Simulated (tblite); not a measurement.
# GFN2-xTB run of C2H4ClNO (SMILES N/C=C(/O)Cl)

What is the vertical ionisation energy of C2H4ClNO at GFN2-xTB? 

The results are computed with tblite 0.8.0.

38 further runs of the same task are left out: 4 that didn't finish, 34 set aside as unsound or not needed.

### 1 The molecule

C2H4ClNO: 9 atoms, total charge 0, spin state singlet. As SMILES, `N/C=C(/O)Cl`. The coordinates come from a GFN2-xTB relaxation. This is one conformer, not always the lowest.

Bond lengths: N1–C2 1.386 Å, C2–C3 1.331 Å, C3–O4 1.358 Å, C3–Cl5 1.754 Å, N1–H6 1.011 Å, N1–H7 1.009 Å, C2–H8 1.079 Å, O4–H9 0.965 Å. Angles: N1–C2–C3 125.6°, C2–C3–O4 123.3°, C2–C3–Cl5 121.3°, O4–C3–Cl5 115.3°, N1–C2–H8 116.3°, C3–C2–H8 118.0°, C2–N1–H6 113.6°, C2–N1–H7 114.4°, C3–O4–H9 110.2°, H6–N1–H7 112.7°.

### 2 Energy and gradient at GFN2-xTB

script.py reads:

```python
"""GFN2-xTB energy and gradient"""
import json
import numpy as np
from tblite.interface import Calculator

symbols = ["N", "C", "C", "O", "Cl", "H", "H", "H", "H"]
numbers = np.array([7, 6, 6, 8, 17, 1, 1, 1, 1])
positions = np.array([  # bohr
    [0.350261, 0.448338, -3.020463],
    [-0.308158, -0.841873, -0.838453],
    [-0.149421, 0.062399, 1.502861],
    [-0.870559, -1.262753, 3.578782],
    [1.118586, 3.063737, 2.108726],
    [1.413269, 2.002656, -2.698302],
    [1.059758, -0.653618, -4.404593],
    [-1.129111, -2.689912, -1.096041],
    [-1.484626, -0.128955, 4.867481],
])

tb = Calculator("GFN2-xTB", numbers, positions, charge=0, uhf=0)
tb.set("verbosity", 0)
tb.set("accuracy", 0.1)
tb.add("spin-polarization", 1.0)
res = tb.singlepoint()

print(f"Total energy: {res.get('energy') * 2625.4996:.8f} kJ/mol")
eps = np.atleast_2d(res.get("orbital-energies")) * 27.211386
occ = np.atleast_2d(res.get("orbital-occupations"))
filled = occ.sum(axis=0) if eps.shape[0] == 1 else occ[0]
homo = np.nonzero(filled > 0.5)[0].max()
print("  MO   occupation   energy/eV")
for i in range(max(0, homo - 4), min(eps.shape[1], homo + 5)):
    print(f"{i + 1:4d} {filled[i]:10.4f} {eps[0, i]:12.4f}")
mu = res.get("dipole") * 2.541746
print(f"|mu|: {np.linalg.norm(mu):.4f} D, components " + " ".join(f"{c:.4f}" for c in mu))
q = res.get("charges")
g = res.get("gradient")
print("atom     charge      dE/dx        dE/dy        dE/dz   (Eh/bohr)")
for i, s in enumerate(symbols):
    print(f"{s:<2}{i + 1:<3} {q[i]:9.4f} {g[i, 0]:12.7f} {g[i, 1]:12.7f} {g[i, 2]:12.7f}")
print(f"gradient norm {np.linalg.norm(g):.6f} Eh/bohr")
out = {k: np.asarray(res.get(k)).tolist() for k in ("energy", "gradient", "charges", "dipole", "orbital-energies", "orbital-occupations")}
out.update(symbols=symbols, positions=(positions * 0.529177210903).tolist())
json.dump(out, open("results.json", "w"))
```

Command:

```sh
$ python script.py
```

The program printed:

```text
Total energy: -46806.94026758 kJ/mol
  MO   occupation   energy/eV
  11     1.0000     -12.7631
  12     1.0000     -12.2810
  13     1.0000     -11.8966
  14     1.0000     -11.6782
  15     1.0000      -9.6883
  16     0.0000      -5.2617
  17     0.0000      -3.9300
  18     0.0000      -0.0604
  19     0.0000       0.4242
|mu|: 0.9444 D, components 0.3193 -0.0609 -0.8866
atom     charge      dE/dx        dE/dy        dE/dz   (Eh/bohr)
N 1     -0.2710    0.0000244    0.0000301   -0.0000009
C 2     -0.0108   -0.0000120   -0.0001047   -0.0000100
C 3      0.1713    0.0001053    0.0003302   -0.0000320
O 4     -0.3920   -0.0002703    0.0002361    0.0004100
Cl5     -0.2205   -0.0000800   -0.0001692   -0.0000568
H 6      0.1676    0.0000060   -0.0000187   -0.0000091
H 7      0.1662   -0.0000074    0.0000195    0.0000039
H 8      0.0692    0.0000132    0.0000112    0.0000108
H 9      0.3198    0.0002208   -0.0003345   -0.0003160
gradient norm 0.000855 Eh/bohr
```

It took 0.31 s on 1 thread of Intel Xeon at 2.50GHz (Skylake/Cascade Lake), shared host.

### 3 The doublet cation, same level

script.py reads:

```python
"""GFN2-xTB energy and gradient with ASE"""
import json
import numpy as np
from ase import Atom, Atoms
from tblite.ase import TBLite
from ase.units import Debye

molecule = Atoms([
    Atom("N", (0.185350, 0.237250, -1.598360)),
    Atom("C", (-0.163070, -0.445500, -0.443690)),
    Atom("C", (-0.079070, 0.033020, 0.795280)),
    Atom("O", (-0.460680, -0.668220, 1.893810)),
    Atom("Cl", (0.591930, 1.621260, 1.115890)),
    Atom("H", (0.747870, 1.059760, -1.427880)),
    Atom("H", (0.560800, -0.345880, -2.330810)),
    Atom("H", (-0.597500, -1.423440, -0.580000)),
    Atom("H", (-0.785630, -0.068240, 2.575760)),
])
start = molecule.get_positions()

molecule.calc = TBLite(
    method="GFN2-xTB",
    charge=1,
    multiplicity=2,
    accuracy=0.1,
    spin_polarization=1.0,
)
print(f"Potential energy: {molecule.get_potential_energy():.6f} eV")
print(f"Dipole: {np.linalg.norm(molecule.get_dipole_moment()) / Debye:.4f} D")
print("Charges:", np.round(molecule.get_charges(), 4))
print("Forces (eV/angstrom):")
for a, F in zip(molecule, molecule.get_forces()):
    print(f"{a.symbol:<2} {F[0]:11.6f} {F[1]:11.6f} {F[2]:11.6f}")
json.dump(dict(energy=molecule.get_potential_energy(), forces=molecule.get_forces().tolist(), dipole=molecule.get_dipole_moment().tolist(), charges=molecule.get_charges().tolist(),
               symbols=molecule.get_chemical_symbols(), start=start.tolist(), final=molecule.positions.tolist()), open("results.json", "w"))
```

Command:

```sh
$ python script.py
```

The program printed:

```text
------------------------------------------------------------
  cycle        total energy    energy error   density error
------------------------------------------------------------
      1     -17.25315103594  -1.7408352E+01   1.5780787E-01
      2     -17.33914037372  -8.5989338E-02   8.2688913E-02
      3     -17.35022785005  -1.1087476E-02   4.5914619E-02
      4     -17.35099865469  -7.7080464E-04   1.7206506E-02
      5     -17.35316943593  -2.1707812E-03   8.6281628E-03
      6     -17.35349648546  -3.2704952E-04   5.6248743E-03
      7     -17.35366659196  -1.7010651E-04   3.5819563E-03
      8     -17.35377093092  -1.0433896E-04   1.3573009E-03
      9     -17.35378691564  -1.5984720E-05   6.6783842E-04
     10     -17.35378849258  -1.5769359E-06   3.9681086E-04
     11     -17.35378901176  -5.1917948E-07   1.5734583E-04
     12     -17.35378910168  -8.9919791E-08   5.3123134E-05
     13     -17.35378911263  -1.0951080E-08   2.9318101E-05
     14     -17.35378911650  -3.8748738E-09   1.0027213E-05
     15     -17.35378911684  -3.3590908E-10   5.9597509E-06
     16     -17.35378911702  -1.8113511E-10   1.4552138E-06
------------------------------------------------------------

 total:                                   0.012 sec
Potential energy: -472.220655 eV
Dipole: 2.4036 D
Charges: [-0.1283  0.0406  0.2342 -0.2602  0.0444  0.2439  0.2634  0.1759  0.3861]
Forces (eV/angstrom):
N     0.371161   -1.412289    2.481506
C     0.283783   -0.074211   -4.004741
C    -0.117621    0.896767    4.221265
O     0.271837    1.022151   -2.361614
Cl   -0.297114   -0.501118   -0.170161
H    -0.138227    0.462603   -0.106686
H    -0.435171   -0.079715   -0.528939
H    -0.085009   -0.268764   -0.067793
H     0.146361   -0.045424    0.537164
```

Wall time 0.37 s (1 thread of Intel Xeon at 2.50GHz (Skylake/Cascade Lake), shared host).

### 4 What came out

Level: GFN2-xTB.

| quantity | value |
| --- | --- |
| singlet C2H4ClNO: total energy | -17.82782 Eh |
| singlet C2H4ClNO: dipole moment | 0.94 D |
| singlet C2H4ClNO: HOMO energy | -9.69 eV |
| singlet C2H4ClNO: LUMO energy | -5.26 eV |
| singlet C2H4ClNO: HOMO–LUMO gap | 4.43 eV |
| singlet C2H4ClNO: largest force on an atom | 0.028 eV/Å |
| doublet cation: total energy | -17.35379 Eh |
| doublet cation: largest force on an atom | 4.317 eV/Å |
| vertical ionisation energy (to the doublet cation) | 12.899 eV |

What this shows: The vertical ionisation energy comes to 12.90 eV (297 kcal/mol). No empirical shift is applied, and without it xTB methods put this difference several eV too high. Mulliken charges (doublet cation) run from -0.26 on O4 to +0.39 on H9.
